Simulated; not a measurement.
Telling isomers of CH7BSi apart by their spectra

These gas-phase data were calculated for one isomer of CH7BSi at B3LYP-D3(BJ)/def2-SVP (harmonic, unscaled wavenumbers; equilibrium rotational constants with average atomic masses):

* rotational constants: 21.94, 5.434, 4.933 GHz
* all wavenumbers above 1500 cm⁻¹: 3110, 3040, 2638, 2555, 2232, 2230, 2223

Candidates:

(1) `B[SiH2]C`, a singlet
(2) `BC[SiH3]`, a singlet
(3) `CB[SiH3]`, a singlet

Problem. Which structure fits?

Solution. Candidate (2). 2 modes lie between 2350 and 2900 cm⁻¹, one for each B–H bond, while (3) has 1. 3 modes lie between 2000 and 2380 cm⁻¹, one for each Si–H bond, while (1) has 2.

The same quantities for all candidates:

|  | rotational constants (GHz) | wavenumbers above 1500 cm⁻¹ | E above the lowest, B3LYP-D3(BJ)/def2-SVP (kcal/mol) |
| --- | --- | --- | --- |
| (1) | 17.84, 5.688, 4.682 | 3127, 3122, 3032, 2650, 2560, 2183, 2156 | 11.4 |
| (2) | 21.94, 5.434, 4.933 | 3110, 3040, 2638, 2555, 2232, 2230, 2223 | 0.0 |
| (3) | 28.25, 4.101, 3.822 | 3126, 3069, 2963, 2570, 2197, 2195, 2178 | 5.8 |

Harmonic stretches to hydrogen usually lie a few per cent above observed fundamentals. Each candidate is one conformer. Programs: an electronic-structure code.

Time and hardware: 6 timed runs behind this (inputs of 10 atoms) took 43 s to 4.6 min of wall time each (median 3.8 min), on one thread of AMD EPYC (Zen 3). Launch command: `dft run input.yaml --threads 1 --pin off --max-ram 2610MiB --events-out events.jsonl --progress --plain --runs-dir runs`. The hosts were shared, so the times are rough. The program was a development build.
